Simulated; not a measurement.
Two structures, one formula

The two ends of one reaction step of CH2ClF2 (charge -1), closed shell (PBE0-D4/def2-TZVPD).

A:

```xyz
6
angstrom
Cl 0.0379 -2.7066 1.0034
C 0.0239 0.4653 -0.1912
F -0.9154 0.8433 -1.1114
F 0.1778 1.5178 0.6693
H 0.9711 0.3159 -0.7161
H -0.2954 -0.4357 0.3461
```

B:

| atom | x (Å) | y (Å) | z (Å) |
| --- | --- | --- | --- |
| Cl1 | 0.0255 | -1.8151 | 0.5964 |
| C2 | 0.0557 | -0.2329 | -0.2811 |
| F3 | -0.9360 | -0.2699 | -1.2357 |
| F4 | -0.0831 | 1.9034 | 1.2757 |
| H5 | 1.0117 | -0.2316 | -0.8095 |
| H6 | -0.0739 | 0.6460 | 0.4542 |

Basis: def2-TZVPPD; cores frozen in the correlated methods. B3LYP uses VWN-RPA correlation.

(1) Which structure is lower at CCSD(T), and by how much? (An estimate is asked for; the value comes from the calculation.)

The T1 diagnostic stays at or below 0.015.

Results:

(1) The calculation gives: A, by 29.50 kcal/mol (electronic energy, against the other). By their contacts, A is a complex of CH₂F₂ ([F][CH2][F]) + Cl, total charge -1 and B is a complex of CH₂ClF ([F][CH2][Cl]) + F, total charge -1.

All methods give the same order:

| method | E(B) − E(A) (kcal/mol) |
| --- | --- |
| SPW92 | 23.26 |
| PBE-D4 | 23.51 |
| BLYP-D4 | 23.92 |
| r2SCAN-D4 | 28.24 |
| B97M-V | 30.93 |
| PBE0-D4 | 28.55 |
| B3LYP-D4 | 28.03 |
| r2SCAN0-D4 | 31.46 |
| BHLYP-D4 | 33.45 |
| CAM-B3LYP-D4 | 29.30 |
| wB97X-V | 29.50 |
| wB97M-V | 29.69 |
| B2PLYP | 28.60 |
| PBE-QIDH | 30.52 |
| RPA on PBE | 27.87 |
| HF | 43.59 |
| MP2 | 27.83 |
| CCSD | 31.77 |
| CCSD(T) | 29.50 |

Labels in which every atom is bracketed show which atoms are joined, not bond orders.

For scale, one of the runs: CCSD(T)/def2-TZVPPD, 202 basis functions, launched by `dft run in.yaml --threads 4 --pin off --events-out ev --progress --plain --max-ram 9574MiB`. Hardware: 4 CPU threads of a Oxide Virtual Turin-like, shared host. Wall time 39 s; peak host memory 2.7 GiB.
